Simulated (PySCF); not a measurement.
Metal–ligand bonds in Zn(OCH3)1–Y. Isolated molecules, 0 K electronic values unless said otherwise. One relaxed conformer stands for each flexible species; it need not be the lowest. Multiplicities are imposed; where one is given, others were not computed. Strings in code marks are SMILES.

Computed with TPSSh-D3(BJ)/def2-TZVP // BP86-D3(BJ)/def2-SVP (PySCF). 

```tsv
species	coordination number	charge on the central atom (meta-Löwdin) (e)
ligand removed as a radical ([Zn(OCH3)])	1	0.66
Y = Cl	2	1.26
Y = F ([Zn(OCH3)(F)])	2	1.35
Y = OH	2	1.28
Y = CH3 ([Zn(OCH3)(CH3)])	2	1.14
Y = N(CH3)2	2	1.19
Y = SH ([Zn(OCH3)(SH)])	2	1.19
free radical NH2 (`[NH2]`)	–	–
free radical CH3	–	–
free radical OCH3 (`[O]C`)	–	–
free radical N(CH3)2 (`C[N]C`)	–	–
free radical SH	–	–
```
